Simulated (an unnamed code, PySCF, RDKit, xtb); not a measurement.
**Solving C4H2F+, step by step**

Task: start from the formula C4H2F+ (charge +1), draw up candidate structures, narrow them down in stages, and characterise the one that lies lowest at 298.15 K.

The funnel: GFN2-xTB relaxations, single points with a density functional, relaxations at PBE0-D3(BJ)/pcseg-1, harmonic vibrations, and a last energy at a higher level. All values are calculated.

7 further runs of the same task are left out: 7 set aside as unsound or not needed.

## Step 1: Candidates

All bonding patterns within simple valence rules are listed by program: one Lewis structure each, at most two rings and one unusual centre or charged pair. O–O, O–halogen and N–halogen bonds and N–N–N chains are not drawn. That gives 21 candidates.

c030 [C+]#C/C=C/F; c064 F[C@@H]1C2=[C+][C@@H]21; c096 FC1c2[cH+]c21; c119 C#C/C=[C+]/F; c123 F[C@]12C=C1[CH+]2; c131 C=C=C=[C+]F; c178 F[C@]12[C+]=C1C2; c235 F/C=C1[C+]=C/1; c244 Fc1c2[c+]1C2; c293 FC1=C2[CH+][C@H]12; c413 F/C=C1[C+]=C\1; c450 C#C/C=[C+]\F; c513 [CH+]=C1C=C1F; c528 F[C+]=C1C=C1; c556 [C+]#CC(=C)F; c651 C#CC(=[CH+])F; c699 [CH+]=C=C=CF; c887 F[C@H]1C2=[C+][C@@H]21; c932 [C+]#C/C=C\F; c970 FC1=C[C+]=C1; c982 [CH+]=CC#CF.

Candidates are built by distance geometry, with a force field where one applies, in up to four conformers (letters a to d). 10 starts with atoms placed at random are added, to find patterns that the rules miss.

## Step 2: Search with GFN2-xTB

All 31 starts are relaxed the same way. One of them, c293a (enumerated, embedded by distance geometry and MMFF94), in full:

File start.xyz:

```xyz
7
c293a
C     -0.521040    -0.254222    -0.706105
C     -0.844272    -0.878122     0.439200
C     -2.078806    -0.243946     0.671245
C     -1.113584     0.647128     0.245267
F      0.738275    -0.300945    -1.192126
H     -2.994604    -0.563053     0.136580
H     -0.509199     1.209634     0.946690
```

Started as:

```bash
$ xtb start.xyz --gfn 2 --opt --chrg 1
```

Log, shortened:

```text
* xtb version 6.7.1
[...]
          :  # basis functions                  22          :
[...]
          :  # electrons                        24          :
[...]
          :  Hamiltonian                  GFN2-xTB          :
[...]
          :  net charge                          1          :
          :  unpaired electrons                  0          :
[...]
   *** convergence criteria satisfied after 20 iterations ***
[...]
   *** GEOMETRY OPTIMIZATION CONVERGED AFTER 17 ITERATIONS ***
[...]
   *** convergence criteria satisfied after 3 iterations ***
[...]
         ::                     SUMMARY                     ::
         :::::::::::::::::::::::::::::::::::::::::::::::::::::
         :: total energy             -13.595252149193 Eh    ::
         :: gradient norm              0.000789968624 Eh/a0 ::
         :: HOMO-LUMO gap              2.815910814019 eV    ::
         ::.................................................::
         :: SCC energy               -13.769630607546 Eh    ::
         :: -> isotropic ES            0.146675431343 Eh    ::
         :: -> anisotropic ES         -0.006040215041 Eh    ::
         :: -> anisotropic XC          0.006392853860 Eh    ::
         :: -> dispersion             -0.002415355740 Eh    ::
         :: repulsion energy           0.174378458353 Eh    ::
         :: add. restraining           0.000000000000 Eh    ::
         :: total charge               1.000000000000 e     ::
         :::::::::::::::::::::::::::::::::::::::::::::::::::::
[...]
        12        2.0000           -0.6866987             -18.6860 (HOMO)
        13                         -0.5832159             -15.8701 (LUMO)
[...]
          | TOTAL ENERGY              -13.595252149193 Eh   |
          | GRADIENT NORM               0.000789968624 Eh/α |
          | HOMO-LUMO GAP               2.815910814019 eV   |
           -------------------------------------------------
[...]
```

## Step 3: What the search left

30 of the 31 relaxations converged; 13 ended on a minimum already found. 17 distinct structures remain:

| label | start | SMILES after | spin | energy (kcal/mol) | note |
| --- | --- | --- | --- | --- | --- |
| c982a | drawn and random | C=C=C=[C+]F | singlet | 0.0 | bonds changed |
| c528a | drawn | F[C+]=C1C=C1 | singlet | 19.7 |  |
| c699a | drawn and random | [CH+]=C=C=CF | singlet | 19.9 |  |
| c076 | random | [CH+]=C=C=CF | singlet | 20.1 |  |
| c513a | drawn | [CH+]=C1C=C1F | singlet | 23.8 |  |
| c119a | drawn | C#C/C=[C+]/F | singlet | 24.7 |  |
| c823 | random and drawn | [F][C]1[C][CH][CH]1 ‡ | singlet | 52.6 |  |
| c123a | drawn | [F][C]1[CH]2[C][CH]12 ‡ | singlet | 54.6 | bonds changed |
| c244a | drawn | [F][C]1[C]2[CH2][C]12 ‡ | singlet | 57.2 |  |
| c064a | drawn | [F][CH][C]1[C][CH]1 ‡ | singlet | 59.9 | bonds changed |
| c096a | drawn | [F][CH]1[C]2[CH][C]21 ‡ | singlet | 62.5 |  |
| c932a | drawn and random | [C+]#C/C=C\F | singlet | 77.8 |  |
| c030a | drawn | [C+]#C/C=C/F | singlet | 79.2 |  |
| c556a | drawn | [C+]#CC(=C)F | singlet | 84.0 |  |
| c178a | drawn | [F][C]1[C]2[C][CH2]12 ‡ | singlet | 88.6 | bonds changed |
| c516 | random | [C][C][CH2][C][F] ‡ | singlet | 109.2 |  |
| c124 | random | F.[C]1[C+]2[C]C12 | singlet | 175.3 | fell apart |

‡ marks the bonded skeleton alone, with all bonds drawn single: no Lewis structure was assigned that passes a check against the bond lengths.

## Step 4: Second filter: single points

A choice of the minima (the low ones first, few conformers of a pattern, up to a cap) and the lowest that fell apart get a single point at r2SCAN-D4/def2-SVP on the tight-binding geometry, and one at HF/STO-3G for comparison. The lowest singlets are also tried as triplets at the same geometry (label ending in t). The first, c982a:

File input.yaml:

```yaml
crystal:
  periodic: [false, false, false]
  atoms:
    - symbol: C
      position_ang: [-2.399759, -0.974130, 0.287369]
    - symbol: C
      position_ang: [-1.366400, -0.264729, 0.124243]
    - symbol: C
      position_ang: [-0.289415, 0.475040, -0.044036]
    - symbol: C
      position_ang: [0.713369, 1.162063, -0.195340]
    - symbol: F
      position_ang: [1.724680, 1.851780, -0.352090]
    - symbol: H
      position_ang: [-2.408248, -2.060875, 0.232297]
    - symbol: H
      position_ang: [-3.387524, -0.570759, 0.501913]
basis:
  gaussian: {orbitals: def2-SVP}
total_charge: 1
hamiltonian: {xc: r2scan, dispersion: d4}
scf: {lower_state_search: "off"}
```

Started as:

```bash
$ dft run input.yaml --threads 1 --pin off --max-ram 2610MiB --events-out events.jsonl --progress --plain --runs-dir runs
```

Log, shortened:

```text
Warning: RAYON_NUM_THREADS=1 ignored (pool sized by the plan → 1); use --threads N
Functional definition: r2SCAN
  name "r2SCAN"
[...]
896 factors; their error is unknown
[...]
mean field -6875.47146775 eV, -252.6689160780 hartree, gradient 9.5e-6 eV, S^2 0.000000; 0 other end points of the search recorded, 0 dependent functions left out
reference -6875.47147385 eV, -252.6689163022 hartree; 17, 17 occupied and 63, 63 virtual orbitals, 896 factors
Total energy: -6875.49437390 eV, -252.6697578635 hartree
Checks for a lower state left out: stability, starts, cluster_reference, orbital_swaps, neighbouring_geometries, increment
```

It took 3.3 s on 1 thread of Intel Xeon at 2.50GHz (Skylake/Cascade Lake), shared host.

Relative energies in kcal/mol, each column from its lowest structure that stays in one piece:

| label | SMILES | spin | GFN2-xTB | HF/STO-3G | r2SCAN-D4/def2-SVP |
| --- | --- | --- | --- | --- | --- |
| c982a | C=C=C=[C+]F | singlet | 0.0 | 0.0 | 0.0 |
| c699a | [CH+]=C=C=CF | singlet | 19.9 | 12.1 | 11.6 |
| c076 | [CH+]=C=C=CF | singlet | 20.1 | 12.5 | 11.8 |
| c528a | F[C+]=C1C=C1 | singlet | 19.7 | 19.1 | 20.3 |
| c699at | [CH+]=C=C=CF | triplet | – | – | 24.8 |
| c513a | [CH+]=C1C=C1F | singlet | 23.8 | 29.4 | 26.2 |
| c119a | C#C/C=[C+]/F | singlet | 24.7 | 25.6 | 32.3 |
| c982at | C=C=C=[C+]F | triplet | – | – | 37.8 |
| c124 | F.[C]1[C+]2[C]C12 | singlet | 175.3 | 168.6 | 138.0 |

## Step 5: Third filter: density-functional geometries

3 candidates are relaxed at PBE0-D3(BJ)/pcseg-1 (chosen among the lowest in one piece). The first, c982a:

File input.yaml:

```yaml
crystal:
  periodic: [false, false, false]
  atoms:
    - {symbol: C, position_ang: [-2.399759, -0.974130, 0.287369]}
    - {symbol: C, position_ang: [-1.366400, -0.264729, 0.124243]}
    - {symbol: C, position_ang: [-0.289415, 0.475040, -0.044036]}
    - {symbol: C, position_ang: [0.713369, 1.162063, -0.195340]}
    - {symbol: F, position_ang: [1.724680, 1.851780, -0.352090]}
    - {symbol: H, position_ang: [-2.408248, -2.060875, 0.232297]}
    - {symbol: H, position_ang: [-3.387524, -0.570759, 0.501913]}
basis:
  gaussian:
    orbitals: pcseg-1.json
total_charge: 1
hamiltonian:
  xc: {name: PBE0}
  dispersion: d3bj
scf:
  lower_state_search: off
relax:
  f_tol: 0.003
```

The basis set pcseg-1 is read from a file made from the Basis Set Exchange's data (not shown).

Started as:

```bash
$ dft run input.yaml --threads 1 --pin off --max-ram 2610MiB --events-out events.jsonl --progress --plain --runs-dir runs
```

Log, shortened:

```text
Warning: RAYON_NUM_THREADS=1 ignored (pool sized by the plan → 1); use --threads N
[...]
Functional definition: PBE0
  name "PBE0"
[...]
908 factors; integrals over basis functions are off by at most 3.6e-4 eV
[...]
mean field -6874.93668575 eV, -252.6492632020 hartree, gradient 7.5e-7 eV, S^2 0.000000; 0 other end points of the search recorded, 0 dependent functions left out
[...]
Atom 3 at     0.706891     1.156249    -0.195987 Å, force     0.002083     0.001447    -0.000617 eV/Å
Atom 4 at     1.712385     1.845715    -0.352799 Å, force    -0.000327    -0.000309     0.000220 eV/Å
Atom 5 at    -2.363037    -2.080442     0.221166 Å, force     0.000065    -0.000019    -0.000009 eV/Å
Atom 6 at    -3.388953    -0.520190     0.503613 Å, force     0.000037     0.000023    -0.000001 eV/Å
Dipole moment:    -0.567707    -0.389229     0.088508 e Å
Checks for a lower state left out: stability, starts, cluster_reference, orbital_swaps, neighbouring_geometries, increment
```

Wall time 33 s (1 thread of Intel Xeon at 2.50GHz (Skylake/Cascade Lake), shared host).

Energy change by step (eV): 0.0000, -0.0246, 0.0602, -0.0325, -0.0349, -0.0364, -0.0367, -0.0367.

After the run. Bond lengths: C1–C2 1.282 Å, C2–C3 1.315 Å, C3–C4 1.223 Å, C4–F5 1.229 Å, C1–H6 1.098 Å, C1–H7 1.098 Å. Angles: C1–C2–C3 180.0°, C2–C3–C4 180.0°, C3–C4–F5 180.0°, C2–C1–H6 120.7°, C2–C1–H7 120.7°, H6–C1–H7 118.7°.

## Step 6: The relaxed candidates

| label | spin | r2SCAN-D4/def2-SVP (kcal/mol) | PBE0-D3(BJ)/pcseg-1, relaxed (kcal/mol) | time | note |
| --- | --- | --- | --- | --- | --- |
| c982a | singlet | 0.0 | 0.0 | 33 s |  |
| c699a | singlet | 11.6 | 8.7 | 38 s |  |
| c076 | singlet | 11.8 | 8.7 | 38 s | same minimum as c699a |

c982a: Bond lengths: C1–C2 1.282 Å, C2–C3 1.315 Å, C3–C4 1.223 Å, C4–F5 1.229 Å, C1–H6 1.098 Å, C1–H7 1.098 Å. Angles: C1–C2–C3 180.0°, C2–C3–C4 180.0°, C3–C4–F5 180.0°, C2–C1–H6 120.7°, C2–C1–H7 120.7°, H6–C1–H7 118.7°.

c699a: Bond lengths: C1–C2 1.235 Å, C2–C3 1.304 Å, C3–C4 1.315 Å, C4–F5 1.293 Å, C1–H6 1.082 Å, C4–H7 1.098 Å. Angles: C1–C2–C3 179.0°, C2–C3–C4 176.3°, C3–C4–F5 123.2°, C2–C1–H6 180.0°, C3–C4–H7 119.3°, F5–C4–H7 117.5°.

c076: Bond lengths: C2–C3 1.235 Å, C1–C4 1.315 Å, C2–C4 1.304 Å, C1–F5 1.293 Å, C3–H6 1.082 Å, C1–H7 1.098 Å. Angles: C3–C2–C4 179.1°, C1–C4–C2 176.2°, C4–C1–F5 123.3°, C2–C3–H6 180.0°, C4–C1–H7 119.3°, F5–C1–H7 117.5°.

## Step 7: Harmonic analysis of the finalists

The lowest few in one piece go on as finalists. Harmonic vibrations at PBE0-D3(BJ)/pcseg-1 test each finalist and give the zero-point energy and the thermal terms. The first, c982a:

File input.yaml:

```yaml
crystal:
  periodic: [false, false, false]
  atoms:
    - {symbol: C, position_ang: [-2.417921, -0.986192, 0.290993]}
    - {symbol: C, position_ang: [-1.369287, -0.267143, 0.127529]}
    - {symbol: C, position_ang: [-0.293375, 0.470392, -0.040159]}
    - {symbol: C, position_ang: [0.706891, 1.156249, -0.195987]}
    - {symbol: F, position_ang: [1.712385, 1.845715, -0.352799]}
    - {symbol: H, position_ang: [-2.363037, -2.080442, 0.221166]}
    - {symbol: H, position_ang: [-3.388953, -0.520190, 0.503613]}
basis:
  gaussian:
    orbitals: pcseg-1.json
total_charge: 1
hamiltonian:
  xc: pbe0
  dispersion: d3bj
scf:
  lower_state_search: "off"
phonons: {}
```

The basis set pcseg-1 is read from a file made from the Basis Set Exchange's data (not shown).

Started as:

```bash
$ dft run input.yaml --threads 1 --pin off --max-ram 2610MiB --events-out events.jsonl --progress --plain --runs-dir runs
```

Log, shortened:

```text
Warning: RAYON_NUM_THREADS=1 ignored (pool sized by the plan → 1); use --threads N
Functional definition: PBE0
  name "PBE0"
[...]
908 factors; integrals over basis functions are off by at most 3.5e-4 eV
[...]
mean field -6874.97327709 eV, -252.6506079089 hartree, gradient 2.5e-6 eV, S^2 0.000000; 0 other end points of the search recorded, 0 dependent functions left out
[...]
Atom 5 at    -2.363037    -2.080442     0.221166 Å, force     0.000066    -0.000036    -0.000012 eV/Å
Atom 6 at    -3.388953    -0.520190     0.503613 Å, force     0.000038     0.000024    -0.000003 eV/Å
Dipole moment:    -0.567708    -0.389230     0.088509 e Å
Vibrations: 133.26 154.74 314.22 378.51 464.22 546.77 732.86 858.16 860.85 1261.56 1432.82 1991.81 2386.65 3106.99 3195.83 cm⁻¹, zero-point energy 1.104652 eV
Checks for a lower state left out: stability, starts, cluster_reference, orbital_swaps, neighbouring_geometries, increment
```

Wall time 2.9 min (1 thread of Intel Xeon at 2.50GHz (Skylake/Cascade Lake), shared host).

## Step 8: Zero-point energy and free-energy terms

At 298.15 K and 1 atm, ideal gas, rigid rotor and harmonic oscillator:

| label | SMILES | spin | point group | lowest mode (cm⁻¹) | zero-point (kcal/mol) | G − E (kcal/mol) |
| --- | --- | --- | --- | --- | --- | --- |
| c982a | C=C=C=[C+]F | singlet | C2v | 133 | 25.5 | 8.6 |
| c699a | [CH+]=C=C=CF | singlet | Cs | 132 | 25.9 | 8.4 |

## Step 9: Last filter: a higher level

Each finalist gets a single point at CCSD(T)/def2-SVP + MP2/def2-TZVPP - MP2/def2-SVP.

c982a, CCSD(T)/def2-SVP:

Changes to input.yaml since step 7:

```diff
@@ -12,9 +12,6 @@
   gaussian:
-    orbitals: pcseg-1.json
+    orbitals: def2-SVP
 total_charge: 1
-hamiltonian:
-  xc: pbe0
-  dispersion: d3bj
-scf:
-  lower_state_search: "off"
-phonons: {}
+correlation:
+  method: ccsd_t
+  frozen_orbitals: {H: 0, C: 1, F: 1}
```

Started as:

```bash
$ dft run input.yaml --threads 1 --pin off --max-ram 2610MiB --events-out events.jsonl --progress --plain --runs-dir runs
```

Log, shortened:

```text
Warning: RAYON_NUM_THREADS=1 ignored (pool sized by the plan → 1); use --threads N
Functional definition: HF
  name "HF"
[...]
813 factors; integrals over basis functions are off by at most 1.6e-3 eV
[...]
mean field -6841.53564580 eV, -251.4217976239 hartree, gradient 5.2e-6 eV, S^2 0.000000; 0 other end points of the search recorded, 0 dependent functions left out; unrestricted orbitals would lower it
5 core orbitals not correlated: weight in the atoms' cores, before any rotation towards them, 1.000 or more for the frozen orbitals, at most 0.000 for the correlated occupied ones
reference -6841.53564580 eV, -251.4217976239 hartree; 12, 12 occupied and 63, 63 virtual orbitals, 813 factors
second order -18.00452308 eV of doubles, -0.00000000 eV of singles
cycle   1  -17.90609388 eV  change    9.8e-2 eV  update   1.4e-1
[...]
cycle  12  -18.68483507 eV  change   -1.4e-5 eV  update   1.0e-5
perturbative correction -0.82013442 eV, -0.0301393839 hartree
Total energy: -6861.04061529 eV, -252.1385920317 hartree
```

It took 14 s on 1 thread of Intel Xeon at 2.50GHz (Skylake/Cascade Lake), shared host.

## Step 10: c982a at MP2/def2-TZVPP

Changes to input.yaml since step 9:

```diff
@@ -12,6 +12,6 @@
   gaussian:
-    orbitals: def2-SVP
+    orbitals: def2-TZVPP
 total_charge: 1
 correlation:
-  method: ccsd_t
+  method: mp2
   frozen_orbitals: {H: 0, C: 1, F: 1}
```

Started as:

```bash
$ dft run input.yaml --threads 1 --pin off --max-ram 2610MiB --events-out events.jsonl --progress --plain --runs-dir runs
```

Log, shortened:

```text
Warning: RAYON_NUM_THREADS=1 ignored (pool sized by the plan → 1); use --threads N
Functional definition: HF
  name "HF"
[...]
1150 factors; integrals over basis functions are off by at most 1.0e-3 eV
[...]
mean field -6849.71477214 eV, -251.7223749729 hartree, gradient 2.0e-6 eV, S^2 0.000000; 0 other end points of the search recorded, 0 dependent functions left out; unrestricted orbitals would lower it
5 core orbitals not correlated: weight in the atoms' cores, before any rotation towards them, 1.000 or more for the frozen orbitals, at most 0.000 for the correlated occupied ones
reference -6849.71477214 eV, -251.7223749729 hartree; 12, 12 occupied and 166, 166 virtual orbitals, 1150 factors
second order -22.20357299 eV of doubles, -0.00000000 eV of singles
Total energy: -6871.91834514 eV, -252.5383412303 hartree
```

Wall time 14 s (1 thread of Intel Xeon at 2.50GHz (Skylake/Cascade Lake), shared host).

## Step 11: c699a at CCSD(T)/def2-SVP

File input.yaml:

```yaml
crystal:
  periodic: [false, false, false]
  atoms:
    - {symbol: C, position_ang: [-3.071706, -0.201038, 0.930256]}
    - {symbol: C, position_ang: [-1.933994, -0.121084, 0.455555]}
    - {symbol: C, position_ang: [-0.729525, -0.058525, -0.039033]}
    - {symbol: C, position_ang: [0.469162, 0.085653, -0.560838]}
    - {symbol: F, position_ang: [1.356272, -0.854983, -0.569788]}
    - {symbol: H, position_ang: [-4.068349, -0.271816, 1.346223]}
    - {symbol: H, position_ang: [0.744932, 1.046428, -1.014947]}
basis:
  gaussian:
    orbitals: def2-SVP
total_charge: 1
correlation:
  method: ccsd_t
  frozen_orbitals: {H: 0, C: 1, F: 1}
```

Started as:

```bash
$ dft run input.yaml --threads 1 --pin off --max-ram 2610MiB --events-out events.jsonl --progress --plain --runs-dir runs
```

Log, shortened:

```text
Warning: RAYON_NUM_THREADS=1 ignored (pool sized by the plan → 1); use --threads N
Functional definition: HF
  name "HF"
[...]
816 factors; integrals over basis functions are off by at most 1.3e-3 eV
[...]
mean field -6841.33196254 eV, -251.4143124021 hartree, gradient 5.3e-6 eV, S^2 0.000000; 0 other end points of the search recorded, 0 dependent functions left out; unrestricted orbitals would lower it
5 core orbitals not correlated: weight in the atoms' cores, before any rotation towards them, 1.000 or more for the frozen orbitals, at most 0.000 for the correlated occupied ones
reference -6841.33196254 eV, -251.4143124021 hartree; 12, 12 occupied and 63, 63 virtual orbitals, 816 factors
second order -17.75942706 eV of doubles, -0.00000000 eV of singles
cycle   1  -17.77603433 eV  change   -1.7e-2 eV  update   1.4e-1
[...]
cycle  12  -18.55747746 eV  change   -1.4e-5 eV  update   1.4e-5
perturbative correction -0.81287081 eV, -0.0298724513 hartree
Total energy: -6860.70231081 eV, -252.1261595713 hartree
```

It took 16 s on 1 thread of Intel Xeon at 2.50GHz (Skylake/Cascade Lake), shared host.

For c982a, c699a the log finds that unrestricted Hartree-Fock orbitals lie lower, a sign to watch the closed-shell reference there.

## Step 12: Free energies and the winner

Energies in kcal/mol from c982a; G adds the thermal terms to the CCSD(T)/def2-SVP + MP2/def2-TZVPP - MP2/def2-SVP energy. The columns left of the relaxed level are at the tight-binding geometries.

| label | SMILES | spin | GFN2-xTB | HF/STO-3G | r2SCAN-D4/def2-SVP | PBE0-D3(BJ)/pcseg-1 | HF/def2-SVP | MP2/def2-SVP | CCSD(T)/def2-SVP + MP2/def2-TZVPP - MP2/def2-SVP | G | share at equilibrium | T1 |
| --- | --- | --- | --- | --- | --- | --- | --- | --- | --- | --- | --- | --- |
| c982a | C=C=C=[C+]F | singlet | 0.0 | 0.0 | 0.0 | 0.0 | 0.0 | 0.0 | 0.0 | 0.0 | 100.0 % | 0.022 |
| c699a | [CH+]=C=C=CF | singlet | 19.9 | 12.1 | 11.6 | 8.7 | 4.7 | 10.3 | 6.6 | 6.4 | < 0.1 % | 0.023 |

Lowest found: c982a, `C=C=C=[C+]F`, a singlet of point group C2v. Bond lengths: C1–C2 1.282 Å, C2–C3 1.315 Å, C3–C4 1.223 Å, C4–F5 1.229 Å, C1–H6 1.098 Å, C1–H7 1.098 Å. Angles: C1–C2–C3 180.0°, C2–C3–C4 180.0°, C3–C4–F5 180.0°, C2–C1–H6 120.7°, C2–C1–H7 120.7°, H6–C1–H7 118.7°.

```xyz
7

C    -2.4179   -0.9862    0.2910
C    -1.3693   -0.2671    0.1275
C    -0.2934    0.4704   -0.0402
C     0.7069    1.1562   -0.1960
F     1.7124    1.8457   -0.3528
H    -2.3630   -2.0804    0.2212
H    -3.3890   -0.5202    0.5036
```

## Step 13: Density, orbitals and dipole (PBE0/def2-TZVPD)

File input.yaml:

```yaml
crystal:
  periodic: [false, false, false]
  atoms:
    - {symbol: C, position_ang: [-2.417921, -0.986192, 0.290993]}
    - {symbol: C, position_ang: [-1.369287, -0.267143, 0.127529]}
    - {symbol: C, position_ang: [-0.293375, 0.470392, -0.040159]}
    - {symbol: C, position_ang: [0.706891, 1.156249, -0.195987]}
    - {symbol: F, position_ang: [1.712385, 1.845715, -0.352799]}
    - {symbol: H, position_ang: [-2.363037, -2.080442, 0.221166]}
    - {symbol: H, position_ang: [-3.388953, -0.520190, 0.503613]}
basis:
  gaussian: {orbitals: def2-TZVPD}
total_charge: 1
magnetization: {spin_polarized: false}
hamiltonian: {xc: pbe0}
output: {forces: true, orbitals: {seedname: orbitals}}
```

Started as:

```bash
$ dft run input.yaml --threads 1 --pin off --max-ram 2610MiB --events-out events.jsonl --progress --plain --runs-dir runs
```

Log, shortened:

```text
Warning: RAYON_NUM_THREADS=1 ignored (pool sized by the plan → 1); use --threads N
Functional definition: PBE0
  name "PBE0"
[...]
995 factors; their error is unknown
[...]
mean field -6879.36088056 eV, -252.8118493622 hartree, gradient 1.7e-5 eV, S^2 0.000000; 0 other end points of the search recorded, 0 dependent functions left out
[...]
reference -6879.36090997 eV, -252.8118504430 hartree; 17, 17 occupied and 189, 189 virtual orbitals, 995 factors
[...]
Atom 2 at    -0.293375     0.470392    -0.040159 Å, force     0.088945     0.061568    -0.013789 eV/Å
Atom 3 at     0.706891     1.156249    -0.195987 Å, force     0.023100     0.015896    -0.003986 eV/Å
Atom 4 at     1.712385     1.845715    -0.352799 Å, force    -0.335110    -0.229873     0.052452 eV/Å
Atom 5 at    -2.363037    -2.080442     0.221166 Å, force    -0.019988     0.172848     0.013218 eV/Å
Atom 6 at    -3.388953    -0.520190     0.503613 Å, force     0.149145    -0.084363    -0.033346 eV/Å
Dipole moment:    -0.548950    -0.376375     0.085576 e Å
```

Wall time 19 s (1 thread of Intel Xeon at 2.50GHz (Skylake/Cascade Lake), shared host).

(Continued in part 2 of 2.)
